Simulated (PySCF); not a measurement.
Homolysis of `C/N=C/[C@@H]1CO1` (C4H7NO), bond by bond

System: `C/N=C/[C@@H]1CO1` (C4H7NO). Coordinates in Å; atoms count from 1 in this order:
```
C     2.4158    0.3479   -0.1819
N     1.0515    0.6276   -0.5233
C     0.1505   -0.1606   -0.1193
C    -1.2771    0.0782   -0.4224
C    -2.3095   -0.2289    0.5787
O    -2.0868   -1.0801   -0.5127
H     2.8358    1.1987    0.3788
H     2.5543   -0.5743    0.4173
H     3.0138    0.2632   -1.1038
H     0.3611   -1.0723    0.4809
H    -1.4684    0.8635   -1.1642
H    -3.2457    0.3440    0.5654
H    -2.0114   -0.6172    1.5619
```

Level of theory: ωB97X-D3(BJ)/def2-TZVP single points in PySCF, grid level 2; every species was optimised with PBE0-D3(BJ)/def2-SVP. Zero-point and thermal terms (298.15 K, 1 bar) come from unscaled GFN2-xTB harmonic frequencies, with soft modes damped to free rotors in the entropy. These were taken at the GFN2-xTB minima.

| bond | r / Å | radicals | BDE(298 K) / kJ/mol | BDFE / kJ/mol | D₀ / kJ/mol | Dₑ / kJ/mol |
| --- | --- | --- | --- | --- | --- | --- |
| C1–N2 | 1.434 | CH3• + `[N]=C[C@@H]1CO1` | 318 | 268 | 311 | 340 |
| C1–H | 1.102 | `[CH2]/N=C/[C@@H]1CO1` + H• | 363 | 329 | 357 | 393 |
| C4–H | 1.097 | `C/N=C/[C]1CO1` + H• | 391 | 354 | 384 | 418 |
| C3–H | 1.112 | `C/N=[C]/[C@@H]1CO1` + H• | 409 | 370 | 402 | 434 |
| C3–C4 | 1.479 | `[CH]=NC` + `[CH]1CO1` | 418 | 361 | 414 | 435 |
| C5–H | 1.098 | `C/N=C/[C@@H]1[CH]O1` + H• | 427 | 392 | 421 | 456 |

Homolysis to relaxed radicals in the gas phase; the table need not hold every single bond outside rings.

Weakest of these: C1–N2 (318 kJ/mol); highest value: C5–H (427 kJ/mol).

Known limits: the order of C3–H and C3–C4, of C3–C4 and C5–H is undecided: the gaps lie inside the method's error (some 10 kJ/mol, one structure a species); radicals beside a multiple bond are drawn in one resonance form, and their spin spreads.

Run with `OMP_NUM_THREADS=1 python redox_run.py task.json out` on 1 thread of Arm Neoverse V1, a shared host. Structures, frequencies and single points: 6.2 min of wall time.
